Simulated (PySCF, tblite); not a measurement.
# Si₂H₆O: bond homolysis, part 2 of 4

tblite 0.8.0 and PySCF 2.14.0. Atoms count from 0. The steps go on from the part before.

## (15) Relaxing the molecule at PBE0-D3(BJ)/def2-SVP

This step treats HO radical, labelled `[OH]` (the label fixes atoms and charge, not where charge and spin sit).

What the job is given:

```
{"job": {"xc": "PBE0", "basis": "def2-SVP", "d3": "d3bj", "grid": 1, "kind": "geom"}, "charge": 0, "multiplicity": 2}
O     -1.880836     0.621945    -0.530340
H     -1.784248     1.553606    -0.305129
```

The program printed:

```text
step   0  E = -75.58764670  max force = 0.012601
step   1  E = -75.58780313  max force = 0.001827
step   2  E = -75.58780638  max force = 0.000102
optimisation converged
```

Wall time 0.42 s (1 thread of Arm Neoverse V1, shared host).

Step by step:

| step | energy from step 0 (eV) | largest force component (eV/Å) |
| --- | --- | --- |
| 0 | 0.0000 | 0.6480 |
| 1 | -0.0043 | 0.0939 |
| 2 | -0.0043 | 0.0052 |

The bond:

| bond | before (Å) | after (Å) | change (Å) |
| --- | --- | --- | --- |
| O0–H1 | 0.963 | 0.976 | +0.013 |

The final coordinates are the input of the step that follows.

| at the end point | value |
| --- | --- |
| point group (found at 0.08 Å tolerance) | Cinfv |
| rotational constants (GHz, main isotopes) | 559.0, 559.0 |
| dipole moment (D) | 1.74 |
| ⟨S²⟩ | 0.752 |

## (16) Harmonic vibrations (HO radical): PBE0-D3(BJ)/def2-SVP

What the job is given:

```
{"job": {"xc": "PBE0", "basis": "def2-SVP", "d3": "d3bj", "grid": 2, "kind": "hessian"}, "charge": 0, "multiplicity": 2}
O     -1.885031     0.615227    -0.528871
H     -1.780204     1.560274    -0.306559
```

The program printed:

```text
coarse grid: 1712 points
cycle   1  E = -75.5505549489  dE = -1.200e-01  |g| = 2.257e-01  |ddm| = 8.831e-01
cycle   2  E = -75.5542796300  dE = -3.725e-03  |g| = 2.136e-01  |ddm| = 3.350e-01
cycle   3  E = -75.5720374454  dE = -1.776e-02  |g| = 1.606e-02  |ddm| = 1.663e-01
cycle   4  E = -75.5721518465  dE = -1.144e-04  |g| = 3.481e-03  |ddm| = 1.288e-02
cycle   5  E = -75.5721592658  dE = -7.419e-06  |g| = 7.059e-04  |ddm| = 3.447e-03
final grid: 16584 points
cycle   6  E = -75.5878086191  dE = -7.548e-06  |g| = 1.661e-03  |ddm| = 5.221e-03
cycle   7  E = -75.5878088843  dE = -2.652e-07  |g| = 1.623e-03  |ddm| = 2.436e-03
cycle   8  E = -75.5878099180  dE = -1.034e-06  |g| = 1.468e-04  |ddm| = 1.188e-03
cycle   9  E = -75.5878099493  dE = -3.132e-08  |g| = 2.647e-05  |ddm| = 3.123e-04
cycle  10  E = -75.5878099505  dE = -1.138e-09  |g| = 5.607e-06  |ddm| = 6.369e-05
cycle  11  E = -75.5878099505  dE = -3.480e-11  |g| = 1.364e-06  |ddm| = 1.017e-05
converged SCF energy = -75.5878099505

mode    cm-1
  1    3752.3
ZPE 22.444  H(298)-E 31.120  G(298)-E -23.756 kJ/mol  S 184.06 J/(mol K)
```

Wall time 1.1 s (1 thread of Arm Neoverse V1, shared host).

Zero-point energy 22.44 kJ/mol (xTB gave 21.39).

## (17) Optimising the geometry with GFN2-xTB

This step treats Si2H5 radical, labelled `[SiH2][SiH3]` (the label fixes atoms and charge, not where charge and spin sit).

What the job is given:

```
{"job": {"kind": "relax", "xc": "GFN2-xTB", "basis": "xTB"}, "charge": 0, "multiplicity": 2}
Si    -0.883800    -0.490400     0.225400
Si     1.356800     0.088100    -0.065700
H     -1.171100    -1.807400    -0.403500
H     -1.194800    -0.578800     1.677600
H      1.612900     1.459700     0.486800
H      1.746800     0.044800    -1.495300
H      2.239600    -0.865400     0.706400
```

The program printed:

```text
step      E/eV     max force
  0    -161.44938    0.842
  1    -161.47692    0.699
  2    -161.52788    0.356
  3    -161.53176    0.189
  4    -161.53496    0.162
  5    -161.53885    0.278
  6    -161.54587    0.449
  7    -161.55764    0.512
  8    -161.56567    0.328
  9    -161.56855    0.125
 10    -161.57012    0.119
 11    -161.57122    0.146
 12    -161.57373    0.204
 13    -161.57629    0.171
 14    -161.57818    0.105
 15    -161.57898    0.068
 16    -161.57941    0.079
 17    -161.57982    0.073
 18    -161.58036    0.077
 19    -161.58098    0.077
 20    -161.58144    0.052
 21    -161.58164    0.031
 22    -161.58168    0.012
 23    -161.58169    0.006
```

The steps of the relaxation:

| step | energy from step 0 (eV) | largest force (eV/Å) |
| --- | --- | --- |
| 0 | 0.0000 | 0.8424 |
| 1 | -0.0275 | 0.6993 |
| 2 | -0.0785 | 0.3563 |
| 3 | -0.0824 | 0.1891 |
| 4 | -0.0856 | 0.1615 |
| 5 | -0.0895 | 0.2784 |
| 6 | -0.0965 | 0.4489 |
| 7 | -0.1083 | 0.5120 |
| 8 | -0.1163 | 0.3284 |
| 9 | -0.1192 | 0.1246 |
| 10 | -0.1207 | 0.1188 |
| 11 | -0.1218 | 0.1458 |
| 12 | -0.1244 | 0.2045 |
| 13 | -0.1269 | 0.1706 |
| 14 | -0.1288 | 0.1047 |
| 15 | -0.1296 | 0.0680 |
| 16 | -0.1300 | 0.0793 |
| 17 | -0.1304 | 0.0730 |
| 18 | -0.1310 | 0.0769 |
| 19 | -0.1316 | 0.0772 |
| 20 | -0.1321 | 0.0523 |
| 21 | -0.1323 | 0.0314 |
| 22 | -0.1323 | 0.0123 |
| 23 | -0.1323 | 0.0061 |

Distances of close pairs at the start and the end, largest changes first:

| bond | before (Å) | after (Å) | change (Å) |
| --- | --- | --- | --- |
| Si0–Si1 | 2.332 | 2.270 | -0.062 |
| Si1–H6 | 1.512 | 1.473 | -0.039 |
| Si1–H4 | 1.501 | 1.468 | -0.033 |
| Si0–H3 | 1.488 | 1.465 | -0.023 |
| Si0–H2 | 1.487 | 1.465 | -0.023 |
| Si1–H5 | 1.482 | 1.468 | -0.015 |

The end geometry stands in the next job.

## (18) Infrared spectrum with GFN2-xTB

What the job is given:

```
{"job": {"kind": "ir", "xc": "GFN2-xTB", "basis": "xTB"}, "charge": 0, "multiplicity": 2}
Si    -0.765630    -0.567896     0.277255
Si     1.401346     0.042138    -0.016519
H     -1.310385    -1.750126    -0.394143
H     -1.368552    -0.565313     1.612227
H      1.580697     1.413010     0.477576
H      1.708909     0.032848    -1.451599
H      2.459865    -0.753957     0.626995
```

The program printed:

```text
mode    cm-1     km/mol
  1     103.7      0.27
  2     362.2     33.53
  3     367.0     42.20
  4     435.5     37.77
  5     497.0     12.13
  6     526.9      0.85
  7     774.0    908.63
  8     805.4    234.96
  9     834.8     42.02
 10     850.1    121.99
 11    2149.9    369.74
 12    2198.3    161.12
 13    2202.6     74.38
 14    2225.8    235.05
 15    2230.2    765.07
ZPE 99.071  H(298)-E 115.353  G(298)-E 27.270 kJ/mol  S 295.43 J/(mol K)
```

Which atoms move in the most intense modes:

| cm⁻¹ | km/mol | atoms |
| --- | --- | --- |
| 774 | 908.6 | H5 27 %, H4 27 %, H3 13 %, H2 13 % |
| 805 | 235.0 | H5 42 %, H4 38 %, H6 11 % |
| 850 | 122.0 | H6 54 %, H4 26 %, H5 18 % |
| 2150 | 369.7 | H6 92 % |
| 2198 | 161.1 | H4 79 % |
| 2203 | 74.4 | H5 74 %, H3 12 % |
| 2226 | 235.1 | H3 44 %, H2 41 % |
| 2230 | 765.1 | H2 47 %, H3 41 % |

## (19) Optimising the geometry at PBE0-D3(BJ)/def2-SVP

This step treats Si2H5 radical, labelled `[SiH2][SiH3]` (the label fixes atoms and charge, not where charge and spin sit).

Settings changed since step 18:

```diff
@@ -1,2 +1,2 @@
-{"job": {"kind": "ir", "xc": "GFN2-xTB", "basis": "xTB"}, "charge": 0, "multiplicity": 2}
+{"job": {"xc": "PBE0", "basis": "def2-SVP", "d3": "d3bj", "grid": 1, "kind": "geom"}, "charge": 0, "multiplicity": 2}
 Si    -0.765630    -0.567896     0.277255
```

The program printed:

```text
step   0  E = -581.49340580  max force = 0.011856
step   1  E = -581.49717637  max force = 0.002422
step   2  E = -581.49727933  max force = 0.000747
step   3  E = -581.49728807  max force = 0.000124
optimisation converged
```

Wall time 5.5 s (1 thread of Arm Neoverse V1, shared host).

Step by step:

| step | energy from step 0 (eV) | largest force component (eV/Å) |
| --- | --- | --- |
| 0 | 0.0000 | 0.6097 |
| 1 | -0.1026 | 0.1245 |
| 2 | -0.1054 | 0.0384 |
| 3 | -0.1056 | 0.0064 |

Close pairs (by a distance rule), those that changed most:

| bond | before (Å) | after (Å) | change (Å) |
| --- | --- | --- | --- |
| Si0–Si1 | 2.270 | 2.332 | +0.062 |
| Si0–H2 | 1.465 | 1.496 | +0.031 |
| Si0–H3 | 1.465 | 1.496 | +0.031 |
| Si1–H5 | 1.468 | 1.495 | +0.027 |
| Si1–H4 | 1.468 | 1.495 | +0.027 |
| Si1–H6 | 1.473 | 1.498 | +0.026 |

The end geometry stands in the next job.

| at the end point | value |
| --- | --- |
| point group (found at 0.08 Å tolerance) | C1 |
| rotational constants (GHz, main isotopes) | 52.490, 5.340, 5.207 |
| dipole moment (D) | 0.06 |
| ⟨S²⟩ | 0.754 |

## (20) Harmonic vibrations (Si₂H₅ radical): PBE0-D3(BJ)/def2-SVP

What the job is given:

```
{"job": {"xc": "PBE0", "basis": "def2-SVP", "d3": "d3bj", "grid": 2, "kind": "hessian"}, "charge": 0, "multiplicity": 2}
Si    -0.831081    -0.551108     0.265167
Si     1.389909     0.086375    -0.048369
H     -1.197336    -1.843271    -0.393895
H     -1.279203    -0.555374     1.692512
H      1.583592     1.470440     0.481730
H      1.694642     0.076715    -1.511654
H      2.350180    -0.828961     0.647652
```

The program printed:

```text
coarse grid: 6352 points
cycle   1  E = -581.4205838345  dE = -2.671e-01  |g| = 7.569e-02  |ddm| = 1.611e+00
cycle   2  E = -581.4251858952  dE = -4.602e-03  |g| = 3.010e-02  |ddm| = 1.769e-01
cycle   3  E = -581.4259641326  dE = -7.782e-04  |g| = 1.116e-02  |ddm| = 6.787e-02
cycle   4  E = -581.4260894561  dE = -1.253e-04  |g| = 1.715e-03  |ddm| = 2.216e-02
cycle   5  E = -581.4260948984  dE = -5.442e-06  |g| = 5.003e-04  |ddm| = 5.231e-03
final grid: 50712 points
cycle   6  E = -581.4972762518  dE = -2.799e-06  |g| = 2.672e-04  |ddm| = 6.134e-03
cycle   7  E = -581.4972763339  dE = -8.212e-08  |g| = 1.219e-04  |ddm| = 8.634e-04
cycle   8  E = -581.4972763489  dE = -1.495e-08  |g| = 4.618e-05  |ddm| = 2.513e-04
cycle   9  E = -581.4972763523  dE = -3.369e-09  |g| = 1.439e-05  |ddm| = 1.313e-04
cycle  10  E = -581.4972763526  dE = -3.447e-10  |g| = 3.381e-06  |ddm| = 4.335e-05
cycle  11  E = -581.4972763526  dE = -2.206e-11  |g| = 9.277e-07  |ddm| = 1.256e-05
converged SCF energy = -581.4972763526

mode    cm-1
  1     121.5
  2     377.7
  3     391.6
  4     439.4
  5     577.5
  6     626.2
  7     854.2
  8     915.7
  9     930.2
 10     934.0
 11    2203.4
 12    2209.8
 13    2228.3
 14    2228.7
 15    2239.2
ZPE 103.341  H(298)-E 118.895  G(298)-E 31.784 kJ/mol  S 292.17 J/(mol K)
```

Wall time 38 s (1 thread of Arm Neoverse V1, shared host); peak memory 0.92 GiB.

Zero-point energy 103.34 kJ/mol (xTB gave 99.07).

## (21) Single point (HO radical): M06-2X/def2-TZVP

Geometry: PBE0-D3(BJ)/def2-SVP.

What the job is given:

```
{"job": {"kind": "sp", "xc": "M06-2X", "basis": "def2-TZVP", "grid": 3}, "charge": 0, "multiplicity": 2}
O     -1.885031     0.615227    -0.528871
H     -1.780204     1.560274    -0.306559
```

The program printed:

```text
coarse grid: 7656 points
cycle   1  E = -75.7171539925  dE = -1.804e-01  |g| = 1.820e-01  |ddm| = 6.292e-01
cycle   2  E = -75.7264806855  dE = -9.327e-03  |g| = 1.250e-01  |ddm| = 1.973e-01
cycle   3  E = -75.7316941758  dE = -5.213e-03  |g| = 2.580e-02  |ddm| = 7.292e-02
cycle   4  E = -75.7319424786  dE = -2.483e-04  |g| = 4.861e-03  |ddm| = 1.374e-02
cycle   5  E = -75.7319638831  dE = -2.140e-05  |g| = 1.283e-03  |ddm| = 5.363e-03
cycle   6  E = -75.7319660138  dE = -2.131e-06  |g| = 2.978e-04  |ddm| = 1.949e-03
final grid: 23896 points
cycle   7  E = -75.7320329009  dE = -1.072e-06  |g| = 4.302e-04  |ddm| = 1.086e-03
cycle   8  E = -75.7320329648  dE = -6.386e-08  |g| = 2.932e-04  |ddm| = 3.533e-04
cycle   9  E = -75.7320329955  dE = -3.077e-08  |g| = 7.740e-05  |ddm| = 1.749e-04
cycle  10  E = -75.7320330007  dE = -5.189e-09  |g| = 1.537e-05  |ddm| = 8.820e-05
converged SCF energy = -75.7320330007
```

Run time: 0.63 s. Hardware: 1 thread of Arm Neoverse V1, shared host.

## (22) Single point (Si2H5 radical): M06-2X/def2-TZVP

Geometry: PBE0-D3(BJ)/def2-SVP.

What the job is given:

```
{"job": {"kind": "sp", "xc": "M06-2X", "basis": "def2-TZVP", "grid": 3}, "charge": 0, "multiplicity": 2}
Si    -0.831081    -0.551108     0.265167
Si     1.389909     0.086375    -0.048369
H     -1.197336    -1.843271    -0.393895
H     -1.279203    -0.555374     1.692512
H      1.583592     1.470440     0.481730
H      1.694642     0.076715    -1.511654
H      2.350180    -0.828961     0.647652
```

The program printed:

```text
coarse grid: 25184 points
cycle   1  E = -581.8769247960  dE = -2.641e-01  |g| = 1.153e-01  |ddm| = 1.262e+00
cycle   2  E = -581.8871399952  dE = -1.022e-02  |g| = 5.003e-02  |ddm| = 1.644e-01
cycle   3  E = -581.8885537598  dE = -1.414e-03  |g| = 1.498e-02  |ddm| = 6.784e-02
cycle   4  E = -581.8888308516  dE = -2.771e-04  |g| = 3.371e-03  |ddm| = 2.728e-02
cycle   5  E = -581.8888529200  dE = -2.207e-05  |g| = 1.369e-03  |ddm| = 7.474e-03
cycle   6  E = -581.8888570001  dE = -4.080e-06  |g| = 3.990e-04  |ddm| = 3.450e-03
final grid: 87400 points
cycle   7  E = -581.8880503291  dE = -5.634e-06  |g| = 9.274e-04  |ddm| = 4.661e-03
cycle   8  E = -581.8880506667  dE = -3.377e-07  |g| = 3.206e-04  |ddm| = 8.176e-04
cycle   9  E = -581.8880507215  dE = -5.477e-08  |g| = 8.534e-05  |ddm| = 2.703e-04
cycle  10  E = -581.8880507426  dE = -2.106e-08  |g| = 3.482e-05  |ddm| = 2.424e-04
cycle  11  E = -581.8880507451  dE = -2.538e-09  |g| = 1.195e-05  |ddm| = 7.839e-05
converged SCF energy = -581.8880507451
```

Run time: 7.5 s. Hardware: 1 thread of Arm Neoverse V1, shared host; peak memory 0.52 GiB.

## (23) Optimising the geometry with GFN2-xTB

This step treats Si2H5O radical, labelled `O[SiH2][SiH2]` (the label fixes atoms and charge, not where charge and spin sit).

What the job is given:

```
{"job": {"kind": "relax", "xc": "GFN2-xTB", "basis": "xTB"}, "charge": 0, "multiplicity": 2}
O     -1.881100     0.619600    -0.530900
Si    -0.910800    -0.475600     0.207700
Si     1.385000     0.071900    -0.039500
H     -1.775800     1.562000    -0.302100
H     -1.191800    -1.803600    -0.395300
H     -1.203300    -0.595200     1.689500
H      1.758200     0.052400    -1.497500
H      2.250600    -0.862200     0.722400
```

The program printed:

```text
step      E/eV     max force
  0    -273.43823    1.182
  1    -273.49591    0.844
  2    -273.56354    1.133
  3    -273.58990    0.475
  4    -273.59816    0.261
  5    -273.60370    0.277
  6    -273.60932    0.286
  7    -273.62143    0.392
  8    -273.63067    0.343
  9    -273.63461    0.176
 10    -273.63636    0.124
 11    -273.63811    0.185
 12    -273.64092    0.270
 13    -273.64490    0.294
 14    -273.64873    0.207
 15    -273.65109    0.103
 16    -273.65188    0.087
 17    -273.65243    0.084
 18    -273.65318    0.089
 19    -273.65367    0.056
 20    -273.65390    0.034
 21    -273.65400    0.036
 22    -273.65411    0.042
 23    -273.65427    0.040
 24    -273.65450    0.055
 25    -273.65470    0.048
 26    -273.65480    0.023
 27    -273.65483    0.013
 28    -273.65485    0.017
 29    -273.65488    0.020
 30    -273.65494    0.033
 31    -273.65502    0.035
 32    -273.65508    0.024
 33    -273.65511    0.014
 34    -273.65514    0.016
 35    -273.65518    0.024
 36    -273.65526    0.040
 37    -273.65537    0.043
 38    -273.65545    0.026
 39    -273.65548    0.020
 40    -273.65551    0.019
 41    -273.65555    0.029
 42    -273.65565    0.049
 43    -273.65579    0.061
 44    -273.65594    0.046
 45    -273.65603    0.018
 46    -273.65606    0.015
 47    -273.65609    0.018
 48    -273.65615    0.028
 49    -273.65626    0.038
 50    -273.65642    0.036
 51    -273.65654    0.030
 52    -273.65660    0.022
 53    -273.65664    0.020
 54    -273.65668    0.025
 55    -273.65674    0.035
 56    -273.65683    0.039
 57    -273.65693    0.031
 58    -273.65698    0.013
 59    -273.65699    0.007
```

Step by step: (not every step is listed)

| step | energy from step 0 (eV) | largest force (eV/Å) |
| --- | --- | --- |
| 0 | 0.0000 | 1.1821 |
| 1 | -0.0577 | 0.8441 |
| 2 | -0.1253 | 1.1329 |
| 3 | -0.1517 | 0.4755 |
| 4 | -0.1599 | 0.2614 |
| 5 | -0.1655 | 0.2770 |
| 6 | -0.1711 | 0.2856 |
| 7 | -0.1832 | 0.3918 |
| 8 | -0.1924 | 0.3426 |
| 12 | -0.2027 | 0.2696 |
| 16 | -0.2137 | 0.0871 |
| 20 | -0.2157 | 0.0337 |
| 24 | -0.2163 | 0.0554 |
| 28 | -0.2166 | 0.0169 |
| 32 | -0.2169 | 0.0239 |
| 36 | -0.2170 | 0.0397 |
| 40 | -0.2173 | 0.0186 |
| 44 | -0.2177 | 0.0462 |
| 48 | -0.2179 | 0.0279 |
| 52 | -0.2184 | 0.0218 |
| 54 | -0.2185 | 0.0253 |
| 55 | -0.2185 | 0.0354 |
| 56 | -0.2186 | 0.0394 |
| 57 | -0.2187 | 0.0313 |
| 58 | -0.2188 | 0.0132 |
| 59 | -0.2188 | 0.0070 |

Close pairs (by a distance rule), those that changed most:

| bond | before (Å) | after (Å) | change (Å) |
| --- | --- | --- | --- |
| Si1–Si2 | 2.373 | 2.274 | -0.099 |
| Si1–H5 | 1.515 | 1.474 | -0.041 |
| Si2–H6 | 1.505 | 1.468 | -0.037 |
| O0–H3 | 0.975 | 0.951 | -0.024 |
| Si1–H4 | 1.485 | 1.464 | -0.021 |
| Si2–H7 | 1.484 | 1.465 | -0.019 |
| O0–Si1 | 1.639 | 1.636 | -0.003 |

The next job starts from the end point, and lists it.

## (24) Infrared spectrum with GFN2-xTB

What the job is given:

```
{"job": {"kind": "ir", "xc": "GFN2-xTB", "basis": "xTB"}, "charge": 0, "multiplicity": 2}
O     -1.798745     0.537769    -0.557232
Si    -0.875423    -0.550120     0.242802
Si     1.321671    -0.039805    -0.046995
H     -1.756616     1.471148    -0.377313
H     -1.465843    -1.768090    -0.315833
H     -1.193001    -0.491083     1.681036
H      1.872036     0.302128    -1.364591
H      2.326942    -0.892739     0.592299
```

The program printed:

```text
mode    cm-1     km/mol
  1     114.2      0.21
  2     188.3      6.02
  3     253.0    128.83
  4     367.0     34.64
  5     392.0     22.21
  6     445.7     39.21
  7     515.3      4.38
  8     611.5     29.38
  9     737.9    302.49
 10     785.0    709.57
 11     811.8    235.08
 12     832.8     43.50
 13     865.0    113.23
 14    2131.4    317.54
 15    2196.2    289.27
 16    2221.9    325.67
 17    2227.3    438.24
 18    3699.4      7.09
ZPE 116.012  H(298)-E 134.991  G(298)-E 38.668 kJ/mol  S 323.07 J/(mol K)
```

Which atoms move in the most intense modes:

| cm⁻¹ | km/mol | atoms |
| --- | --- | --- |
| 253 | 128.8 | H3 82 %, O0 14 % |
| 738 | 302.5 | H5 52 %, H4 32 % |
| 785 | 709.6 | H3 19 %, H6 19 %, H7 19 %, H5 18 % |
| 812 | 235.1 | H3 42 %, H4 27 %, H5 12 %, O0 11 % |
| 2131 | 317.5 | H5 93 % |
| 2196 | 289.3 | H6 89 % |
| 2222 | 325.7 | H4 82 % |
| 2227 | 438.2 | H7 87 % |

## (25) Optimising the geometry at PBE0-D3(BJ)/def2-SVP

This step treats Si₂H₅O radical, labelled `O[SiH2][SiH2]` (the label fixes atoms and charge, not where charge and spin sit).

Settings changed since step 24:

```diff
@@ -1,2 +1,2 @@
-{"job": {"kind": "ir", "xc": "GFN2-xTB", "basis": "xTB"}, "charge": 0, "multiplicity": 2}
+{"job": {"xc": "PBE0", "basis": "def2-SVP", "d3": "d3bj", "grid": 1, "kind": "geom"}, "charge": 0, "multiplicity": 2}
 O     -1.798745     0.537769    -0.557232
```

The program printed:

```text
step   0  E = -656.62053737  max force = 0.015675
step   1  E = -656.62696291  max force = 0.003543
step   2  E = -656.62734694  max force = 0.001208
step   3  E = -656.62745883  max force = 0.001102
step   4  E = -656.62754880  max force = 0.001071
step   5  E = -656.62760350  max force = 0.000936
step   6  E = -656.62762460  max force = 0.000261
step   7  E = -656.62762853  max force = 0.000096
optimisation converged
```

It took 19 s on 1 thread of Arm Neoverse V1, shared host.

Relaxation path:

| step | energy from step 0 (eV) | largest force component (eV/Å) |
| --- | --- | --- |
| 0 | 0.0000 | 0.8060 |
| 1 | -0.1748 | 0.1822 |
| 2 | -0.1853 | 0.0621 |
| 3 | -0.1883 | 0.0567 |
| 4 | -0.1908 | 0.0551 |
| 5 | -0.1923 | 0.0481 |
| 6 | -0.1929 | 0.0134 |
| 7 | -0.1930 | 0.0049 |

Close pairs (by a distance rule), those that changed most:

| bond | before (Å) | after (Å) | change (Å) |
| --- | --- | --- | --- |
| Si1–Si2 | 2.274 | 2.336 | +0.062 |
| O0–Si1 | 1.636 | 1.670 | +0.034 |
| Si2–H7 | 1.465 | 1.496 | +0.031 |
| Si2–H6 | 1.468 | 1.496 | +0.028 |
| Si1–H4 | 1.464 | 1.491 | +0.027 |
| Si1–H5 | 1.474 | 1.499 | +0.025 |
| O0–H3 | 0.951 | 0.962 | +0.010 |

The next job starts from the end point, and lists it.

| at the end point | value |
| --- | --- |
| point group (found at 0.08 Å tolerance) | C1 |
| rotational constants (GHz, main isotopes) | 16.458, 3.433, 3.014 |
| dipole moment (D) | 1.15 |
| ⟨S²⟩ | 0.754 |

## (26) Harmonic vibrations (Si₂H₅O radical, O[SiH2][SiH2]): PBE0-D3(BJ)/def2-SVP

What the job is given:

```
{"job": {"xc": "PBE0", "basis": "def2-SVP", "d3": "d3bj", "grid": 2, "kind": "hessian"}, "charge": 0, "multiplicity": 2}
O     -1.867916     0.767581    -0.423452
Si    -0.943583    -0.467496     0.216239
Si     1.329542    -0.086299    -0.163577
H     -1.607350     1.661068    -0.180909
H     -1.437562    -1.708983    -0.445043
H     -1.107994    -0.609090     1.699269
H      1.797082    -0.158365    -1.582662
H      2.267191    -0.829031     0.734917
```

The program printed:

```text
coarse grid: 7440 points
cycle   1  E = -656.4508188637  dE = -7.395e-04  |g| = 4.788e-01  |ddm| = 1.842e+00
cycle   2  E = -656.2753509426  dE =  1.755e-01  |g| = 8.119e-01  |ddm| = 1.089e+00
cycle   3  E = -656.5406527072  dE = -2.653e-01  |g| = 3.742e-02  |ddm| = 7.828e-01
cycle   4  E = -656.5414608887  dE = -8.082e-04  |g| = 9.789e-03  |ddm| = 6.089e-02
cycle   5  E = -656.5415378540  dE = -7.697e-05  |g| = 1.975e-03  |ddm| = 1.910e-02
cycle   6  E = -656.5415433935  dE = -5.539e-06  |g| = 7.354e-04  |ddm| = 5.256e-03
final grid: 61920 points
cycle   7  E = -656.6275898335  dE = -7.053e-06  |g| = 2.643e-03  |ddm| = 8.270e-03
cycle   8  E = -656.6275864418  dE =  3.392e-06  |g| = 4.037e-03  |ddm| = 5.206e-03
cycle   9  E = -656.6275926646  dE = -6.223e-06  |g| = 1.580e-04  |ddm| = 3.079e-03
cycle  10  E = -656.6275926861  dE = -2.156e-08  |g| = 5.280e-05  |ddm| = 3.533e-04
cycle  11  E = -656.6275926906  dE = -4.477e-09  |g| = 1.424e-05  |ddm| = 1.486e-04
cycle  12  E = -656.6275926911  dE = -5.339e-10  |g| = 5.008e-06  |ddm| = 6.131e-05
cycle  13  E = -656.6275926912  dE = -3.274e-11  |g| = 1.325e-06  |ddm| = 1.478e-05
converged SCF energy = -656.6275926912

mode    cm-1
  1     108.6
  2     166.7
  3     255.5
  4     365.1
  5     427.1
  6     453.1
  7     582.6
  8     720.3
  9     820.0
 10     862.2
 11     902.1
 12     912.9
 13     945.7
 14    2199.2
 15    2209.5
 16    2232.9
 17    2243.4
 18    3928.4
ZPE 121.632  H(298)-E 140.114  G(298)-E 44.195 kJ/mol  S 321.71 J/(mol K)
```

Wall time 84 s (1 thread of Arm Neoverse V1, shared host); peak memory 1.2 GiB.

Zero-point energy 121.63 kJ/mol (xTB gave 116.01).

[end of part 2 of 4]
